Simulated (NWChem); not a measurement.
## Correlation energy of trifluoromethane (CHF₃)

```xyz
5

F      0.0778    -0.6307     1.0784
C     -0.3318     0.0262     0.0000
F      0.0778    -0.6307    -1.0784
F      0.2246     1.2314     0.0000
H     -1.4316     0.1128     0.0000
```
Charge 0, spin multiplicity 1.

Everything below was run with NWChem. The geometry was optimised at PBE0/def2-SVP, a minimum by its harmonic frequencies.

Basis set: def2-SVP. Each correlation energy counts from its own Hartree-Fock reference.

The correlated methods keep 4 core orbitals frozen. Coupled-cluster values serve here as a point of comparison, not as the truth.

| method | correlation energy (mHa) |
|---|---|
| CCSD | [?] |
| CR-CCSD(T) | -706.8 |
| CCSD+T(CCSD) | -710.9 |
| CR-CCSD[T] | -708.0 |
| MP2 | -682.6 |
| CCSD(T) | [?] |
| SCS-MP2 | -657.8 |

Task: Some entries are withheld; supply them.

Result: 
- CCSD, correlation energy (mHa): -697.0
- CCSD(T), correlation energy (mHa): -709.4
